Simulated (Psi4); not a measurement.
# BH2O (SMILES [BH]O): USCAN/cc-pVTZ (sweep point 9)

What is the vertical ionisation energy of BH2O at USCAN/cc-pVTZ (sweep point 9)? 

The results are computed with Psi4 1.11.

### Step 1. The system as given

The species is BH2O (4 atoms), meant as a doublet with charge 0. SMILES: `[BH]O`. The coordinates come from a PBE0-D4/def2-TZVP relaxation.

Bond lengths: B1–O2 1.333 Å, B1–H3 1.201 Å, O2–H4 0.961 Å. Angles: B1–O2–H4 114.6°, O2–B1–H3 121.0°.

### Step 2. A single-point energy at USCAN/cc-pVTZ (sweep point 9)

File bh2o.dat:

```
memory 1600 MB

molecule {
  0 2
  B     -0.006100    -0.485500     0.388300
  O      0.119700     0.544500    -0.448600
  H     -1.064200    -1.032400     0.540300
  H      1.006100     0.913200    -0.500300
  symmetry c1
}

set {
  basis                cc-pVTZ
  reference            uks
  puream               true
  scf_type             pk
  dft_radial_points    99
  dft_spherical_points 590
  maxiter              150
}

E = energy("scan")
```

Run with:

```sh
$ psi4 -n 1 bh2o.dat bh2o.out
```

bh2o.out:

```text
[...]
  Running in c1 symmetry.
[...]
  Nuclear repulsion =   25.941696431051930
[...]
  Multiplicity = 2
[...]
  Nalpha       = 8
  Nbeta        = 7
[...]
    Number of basis functions: 88
[...]
   @UKS iter   1:  -101.06047532286030   -3.28020e-01   7.86240e-03 ADIIS/DIIS
[...]
   @UKS iter   8:  -101.23453193284408   -2.41326e-08   4.32315e-07 DIIS
[...]
   @S^2 Observed:                7.530015985E-01
[...]
    Orbital Energies [Eh]
    ---------------------
    Alpha Occupied:
       1A    -18.997238     2A     -6.670383     3A     -1.025073
       4A     -0.558760     5A     -0.405409     6A     -0.384306
       7A     -0.358964     8A     -0.171147
    Alpha Virtual:
       9A     -0.049052    10A      0.030762    11A      0.136934
      12A      0.146811    13A      0.188941    14A      0.208630
      15A      0.217390    16A      0.343037    17A      0.357825
      18A      0.377069    19A      0.438366    20A      0.470697
      21A      0.510277    22A      0.567336    23A      0.627121
      24A      0.637850    25A      0.764043    26A      0.765421
[...]
  @UKS Final Energy:  -101.23453193284408
   => Energetics <=
    Nuclear Repulsion Energy =             25.9416964310519305
    One-Electron Energy =                -188.7575207031506466
    Two-Electron Energy =                  74.9192619949853764
    DFT Exchange-Correlation Energy =     -13.3379696557307366
    Empirical Dispersion Energy =           0.0000000000000000
    VV10 Nonlocal Energy =                  0.0000000000000000
    Total Energy =                       -101.2345319328440780
[...]
 Multipole Moments:
 ------------------------------------------------------------------------------------
     Multipole            Electronic (a.u.)      Nuclear  (a.u.)        Total (a.u.)
 ------------------------------------------------------------------------------------
 L = 1.  Multiply by 2.5417464519 to convert [e a0] to [Debye]
 Dipole X            :          0.5424207           -0.1051617            0.4372590
 Dipole Y            :          0.1061813            0.2503438            0.3565251
 Dipole Z            :          0.0699801           -0.2436892           -0.1737091
 Magnitude           :                                                    0.5903223
[...]
```

Wall time 34 s (1 thread of Intel Xeon Platinum 8375C at 2.90GHz (Ice Lake), shared host); peak memory 1 GiB.

### Step 3. The singlet cation at the same level

File calc.dat:

```
memory 1.6 GB

molecule {
  1 1
  B     -0.006100    -0.485500     0.388300
  O      0.119700     0.544500    -0.448600
  H     -1.064200    -1.032400     0.540300
  H      1.006100     0.913200    -0.500300
  symmetry c1
}

set {
  basis cc-pVTZ
  puream true
  scf_type pk
  dft_radial_points 99
  dft_spherical_points 590
}

E = energy('scan')
```

Run with:

```sh
$ psi4 calc.dat calc.out -n 1
```

calc.out:

```text
[...]
  Running in c1 symmetry.
[...]
  Nuclear repulsion =   25.941696431051930
[...]
  Multiplicity = 1
[...]
  Nalpha       = 7
  Nbeta        = 7
[...]
    Number of basis functions: 88
[...]
   @RKS iter   1:  -100.76920522835159   -3.67502e-02   7.39061e-03 ADIIS/DIIS
[...]
   @RKS iter   9:  -100.92051620903879   -6.55193e-09   1.57142e-07 DIIS
[...]
    Orbital Energies [Eh]
    ---------------------
    Doubly Occupied:
       1A    -19.321896     2A     -7.067123     3A     -1.335681
       4A     -0.862841     5A     -0.705934     6A     -0.696347
       7A     -0.661079
[...]
  @RKS Final Energy:  -100.92051620903879
   => Energetics <=
    Nuclear Repulsion Energy =             25.9416964310519305
    One-Electron Energy =                -183.9559804132794625
    Two-Electron Energy =                  70.0911653122774254
    DFT Exchange-Correlation Energy =     -12.9973975390886860
    Empirical Dispersion Energy =           0.0000000000000000
    VV10 Nonlocal Energy =                  0.0000000000000000
    Total Energy =                       -100.9205162090387944
[...]
 Multipole Moments:
 ------------------------------------------------------------------------------------
     Multipole            Electronic (a.u.)      Nuclear  (a.u.)        Total (a.u.)
 ------------------------------------------------------------------------------------
 L = 1.  Multiply by 2.5417464519 to convert [e a0] to [Debye]
 Dipole X            :          0.7277116           -0.1051617            0.6225500
 Dipole Y            :         -0.8750872            0.2503438           -0.6247433
 Dipole Z            :          0.9572125           -0.2436892            0.7135233
 Magnitude           :                                                    1.1344550
[...]
```

It took 24 s on 1 thread of Intel Xeon Platinum 8375C at 2.90GHz (Ice Lake), shared host; peak memory 1 GiB.

### Step 4. Results

Level: USCAN/cc-pVTZ (sweep point 9).

```
                                          quantity          value
                        doublet BH2O: total energy  -101.23453 Eh
                       doublet BH2O: dipole moment         1.50 D
  doublet BH2O: HOMO energy (highest over α and β)       -4.66 eV
   doublet BH2O: LUMO energy (lowest over α and β)       -1.35 eV
                                doublet BH2O: ⟨S²⟩          0.753
                      singlet cation: total energy  -100.92052 Eh
                       singlet cation: HOMO energy      -17.99 eV
                       singlet cation: LUMO energy      -11.93 eV
                     singlet cation: HOMO–LUMO gap        6.06 eV
vertical ionisation energy (to the singlet cation)       8.545 eV
```

What this shows: The vertical ionisation energy comes to 8.54 eV (824 kJ/mol). Only the singlet of the ionised species was computed; a triplet could lie lower.
